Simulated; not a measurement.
Consider the cohesive energy of Cd (hcp, P6₃/mmc) (energy to part it into free atoms). Reaction: Cd (hcp) → Cd (atom). The value is per atom of the solid.

Cd (hcp, P6₃/mmc), 2 atoms in the cell, k-point mesh 24×24×12 on the run's own vectors.
Space group P6₃/mmc (No. 194); a = 3.0292 Å, b = 3.0292 Å, c = 5.7607 Å, α = 90.00°, β = 90.00°, γ = 120.00°

```tsv
atom	site	symmetry	x	y	z
Cd	2d	-6m2	0.6667	0.3333	0.2500
```

An isolated Cd atom (singlet) in a box of 11 × 11 × 12 Å.

Computed with an electronic-structure code (plane waves, PAW), the program's default PAW set, cutoff 420 eV, 500 eV for r2SCAN. The structures are at rest with PBE; other levels are single points on them. Neutral cells; Fermi-Dirac smearing of at most 0.10 eV in the solids, energies taken to zero width. The lattices are those relaxed with PBE, so at other levels the solids can be strained, which adds to the spread. A dispersion term (D3(BJ), or D4 for r2SCAN) was computed beside these levels and is taken off wherever the name lacks it. No zero-point or thermal terms.

Task: Predict the value from PBE.

Result: 0.75 eV/atom, for Cd (hcp) → Cd (atom).

Task: List the value at the remaining levels and say how far they part.

Result: 
| Level | value (eV/atom) | less PBE |
|---|---|---|
| r2SCAN | 1.06 | 0.31 |

The levels span 0.31 eV/atom, from PBE (0.75) to r2SCAN (1.06).

The program is an electronic-structure code.
